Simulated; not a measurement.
HCl, triplet, at the geometry of the source list (a higher spin typed on purpose: for a closed-shell molecule this is an excited state); PBE/STO-3G run with an electronic-structure code.

Input for the program:
Input:
```yaml
crystal:
  periodic: [false, false, false]
  atoms:
    - {symbol: Cl, position_ang: [0.63810000, 0.00000000, 0.00000000]}
    - {symbol: H, position_ang: [-0.63810000, 0.00000000, 0.00000000]}
basis:
  gaussian:
    orbitals: STO-3G
hamiltonian:
  xc: pbe
magnetization: {spin_polarized: true, initial_magnetization: 2}
```

Output, abridged:

```
Functional definition: PBE
102 factors; integrals over basis functions are off by at most 1.9e-5 eV
mean field evaluation 1: about -12385.2123 eV, gradient 5.2e0 eV
mean field evaluation 2: about -12385.5221 eV, gradient 5.8e-1 eV
mean field evaluation 4: about -12385.5134 eV, gradient 4.2e-2 eV
mean field evaluation 8: about -12385.5134 eV, gradient 2.1e-6 eV
mean field evaluation 16: about -12385.5134 eV, gradient 2.9e-2 eV
mean field -12385.51340062 eV, -455.1592222703 hartree, gradient 2.0e-6 eV, S^2 2.000000; 1 other end points of the search recorded, 0 dependent functions left out
reference -12385.51341257 eV, -455.1592227095 hartree; 10, 8 occupied and 0, 2 virtual orbitals, 102 factors
Total energy: -12385.51341257 eV, -455.1592227095 hartree
```
